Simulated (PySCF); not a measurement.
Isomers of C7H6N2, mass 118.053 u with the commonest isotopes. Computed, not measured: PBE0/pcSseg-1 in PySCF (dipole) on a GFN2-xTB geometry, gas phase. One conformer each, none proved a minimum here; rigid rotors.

Question: Order these by out-of-plane moment Σ m c² = (Ia + Ib − Ic)/2, largest first.
A. `c1ccn2ccnc2c1`
B. `[H]/N=C1\Cc2cnccc21`
C. `[CH2:1]=[N:2][C@@H:3]1[CH:4]=[CH:5][C:6]([C:7]#[N:8])=[CH:9]1` with C1–N2–C3–C4 10°

Answer: C (31.68 u·Å²), B (1.60 u·Å²), A (0.00 u·Å²).

Question: Order these by radius of gyration √(Σ m r²/M), smallest first.
A. `[H]/N=C1\Cc2cnccc21`
B. `c1ccn2ccnc2c1`
C. `c12c(cn[nH]1)cccc2`
D. `N#Cc1ccc(N)cc1` (ABN)

Answer: B (1.869 Å), C (1.908 Å), A (1.998 Å), D (2.236 Å).

Question: Order these by dipole moment, smallest first.
A. `c1ccn2ccnc2c1`
B. `[H]/N=C1\Cc2cnccc21`
C. `N#Cc1ccc(N)cc1` (ABN)
D. `[CH2:1]=[N:2][C@@H:3]1[CH:4]=[CH:5][C:6]([C:7]#[N:8])=[CH:9]1` with C1–N2–C3–C4 10°
E. `c1ccc2[nH]ncc2c1`

Answer: E (1.71 D), B (2.16 D), A (3.37 D), D (4.56 D), C (7.05 D).

| SMILES | point group | Ia (u·Å²) | Ib (u·Å²) | Ic (u·Å²) | κ | μa (D) | μb (D) | μc (D) |
| --- | --- | --- | --- | --- | --- | --- | --- | --- |
| c1ccn2ccnc2c1 | Cs | 124.29 | 287.97 | 412.27 | -0.63 | 1.89 | 2.79 | 0.00 |
| N#Cc1ccc(N)cc1 | near C2v | 89.82 | 500.72 | 590.33 | -0.94 | 7.02 | 0.00 | 0.70 |
| c1ccn2cncc2c1 | Cs | 122.85 | 295.95 | 418.80 | -0.66 | 3.30 | 0.91 | 0.00 |
| c1ccc2[nH]ncc2c1 | Cs | 125.80 | 304.16 | 429.96 | -0.66 | 1.26 | 1.17 | 0.00 |
| C=N[C@@H]1C=CC(C#N)=C1 | C1 | 112.10 | 508.05 | 556.80 | -0.95 | 4.14 | 1.92 | 0.00 |
| [H]/N=C1\Cc2cnccc21 | Cs | 125.59 | 347.42 | 469.82 | -0.74 | 1.57 | 1.48 | 0.00 |

Run times: 6 timed runs behind this (PBE0/pcSseg-1 NMR shielding; inputs of 15 atoms) needed 22 s to 1.8 min of wall time each (median 27 s), on one thread of Intel Xeon at 2.5 GHz (where recorded). Some hosts were shared with other jobs.
